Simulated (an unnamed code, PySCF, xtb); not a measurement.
Breaking the C1–H2 bond in CH4 (SMILES C) (multiplicity 1 held, fragments rigid). Energies count from the point at 1.089 Å.
Geometry at that point (charge 0, multiplicity 1):
```xyz
5

C      0.000     0.000     0.000
H     -0.710    -0.273    -0.779
H      0.126     1.082     0.013
H     -0.376    -0.333     0.967
H      0.959    -0.475    -0.200
```

| level | energy at R = 3.485 Å (eV) | cost |
|---|---|---|
| GFN2-xTB | 6.014 | - |
| R-HF/3-21G | 8.996 | - |
| R-HF/6-31G* | 8.712 | - |
| U-HF/6-31G* | 4.017 | - |
| R-HF/cc-pVTZ | 8.238 | - |
| U-HF/cc-pVTZ | 3.988 | - |
| R-PBE/cc-pVTZ | 6.265 | ×1 |
| U-PBE/cc-pVTZ | 5.055 | - |
| R-r2SCAN/cc-pVTZ | 6.646 | ×2 |
| U-r2SCAN/cc-pVTZ | 4.952 | - |
| R-B3LYP/6-31G* | 6.867 | - |
| R-B3LYP/cc-pVTZ | 6.685 | ×1 |
| U-B3LYP/cc-pVTZ | 5.100 | - |
| R-wB97X-V/cc-pVTZ | 7.643 | ×3 |
| U-wB97X-V/cc-pVTZ | 5.174 | - |
| R-MP2/6-31G* | 6.472 | - |
| R-MP2/cc-pVTZ | 6.803 | - |
| U-MP2/cc-pVTZ | 5.077 | - |
| R-SCS-MP2/cc-pVTZ | 6.471 | - |
| U-SCS-MP2/cc-pVTZ | 5.143 | - |
| R-CCSD/cc-pVTZ | 5.598 | - |
| U-CCSD/cc-pVTZ | 5.068 | - |
| R-CCSD(T)/cc-pVTZ | 4.605 | ×7 |
| U-CCSD(T)/cc-pVTZ | 5.107 | - |
| CASSCF(2,2)/cc-pVTZ | 4.477 | - |
| SC-NEVPT2 on CASSCF(2,2)/cc-pVTZ | 4.999 | - |
| FIC-NEVPT4(SD) on CASSCF(2,2)/cc-pVTZ | 5.053 | - |
| FIC-MRCISD on CASSCF(2,2)/cc-pVTZ | 5.020 | - |
| FIC-MRCISD+Q on CASSCF(2,2)/cc-pVTZ | 5.067 | - |

The rows run from 3.988 (U-HF/cc-pVTZ) to 8.996 eV (R-HF/3-21G). In cc-pVTZ the value moves R-HF 8.238, R-MP2 6.803, R-CCSD 5.598, R-CCSD(T) 4.605, a shift of -3.633 from R-HF to R-CCSD(T). At this distance restricted coupled cluster fails: R-CCSD ends too high and R-CCSD(T) too low (FIC-MRCISD+Q gives 5.067), so neither value is the bond's true energy. The 4 U-functionals in cc-pVTZ without D3 or D4 span 0.222, from U-r2SCAN to U-wB97X-V.

Restricted levels (R-, RO-) in cc, def2 and unpolarised 6-31G sets keep to the state of the molecule at rest. Unrestricted levels (U-) break spin symmetry where that is lower. Active spaces are followed from a long bond inwards. Curves can end on different states.

Frozen-core correlation. Rows in 3-21G, 6-31G* carry no dispersion term and start afresh at each structure (6-31G* with six Cartesian d functions). MP2/6-31G* freezes PySCF's default core.

Doubts at one or more of the structures used: a restricted determinant that unrestricted orbitals would lower (R-HF/3-21G, R-HF/6-31G*, R-HF/cc-pVTZ, R-PBE/cc-pVTZ, R-r2SCAN/cc-pVTZ, R-B3LYP/6-31G*, R-B3LYP/cc-pVTZ, R-wB97X-V/cc-pVTZ, R-MP2/6-31G*, R-MP2/cc-pVTZ, R-SCS-MP2/cc-pVTZ, R-CCSD/cc-pVTZ, R-CCSD(T)/cc-pVTZ); a spin-contaminated determinant (U-HF/6-31G*, U-HF/cc-pVTZ, U-PBE/cc-pVTZ, U-r2SCAN/cc-pVTZ, U-B3LYP/cc-pVTZ, U-wB97X-V/cc-pVTZ, U-MP2/cc-pVTZ, U-SCS-MP2/cc-pVTZ, U-CCSD/cc-pVTZ, U-CCSD(T)/cc-pVTZ); other coupled-cluster roots lie near (R-CCSD/cc-pVTZ, R-CCSD(T)/cc-pVTZ); T1 above 0.05 (R-CCSD/cc-pVTZ, R-CCSD(T)/cc-pVTZ).

Codes used: unnamed code (Gaussian basis) for Hartree–Fock, density functionals and correlated methods; PySCF for 3-21G rows, 6-31G* rows; xtb for the GFN methods.  The GFN methods have no spin term and hold the electronic entropy of 300 K.

Costs are rough ratios of core time to R-PBE/cc-pVTZ (about 0.5 s over the structures, on one shared machine); a dash marks a level with no comparable run of its own.

The unnamed code is a first-principles code.
